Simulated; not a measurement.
Input file:

```yaml
crystal:
  periodic: [false, false, false]
  atoms:
    - {symbol: N, position_ang: [-0.015433, -0.009008, 1.141619]}
    - {symbol: C, position_ang: [-0.016266, -0.025151, -0.015140]}
    - {symbol: H, position_ang: [0.031698, 0.034159, -1.126479]}
basis:
  gaussian: {orbitals: cc-pVTZ}
hamiltonian: {xc: {name: r2SCANh}}
```

```sh
$ dft run in.yaml --threads 1 --pin off --events-out ev --progress --plain --max-ram 2393MiB
```

The program prints:

```
399 factors; their error is unknown
mean field evaluation 1: about -2538.0989 eV, gradient 4.0e1 eV
mean field evaluation 2: about -2530.0991 eV, gradient 7.0e1 eV
mean field evaluation 4: about -2541.3460 eV, gradient 1.8e0 eV
mean field evaluation 8: about -2541.3529 eV, gradient 1.8e-2 eV
mean field -2541.35288147 eV, -93.3929958033 hartree, gradient 1.5e-5 eV, S^2 0.000000; 0 other end points of the search recorded, 0 dependent functions left out
reference -2541.35288659 eV, -93.3929959915 hartree; 7, 7 occupied and 67, 67 virtual orbitals, 399 factors
Total energy: -2541.35288659 eV, -93.3929959915 hartree
```

Ran on 1 thread of Arm Neoverse V1, shared host: 1.1 s wall, 0.09 GiB peak host memory.
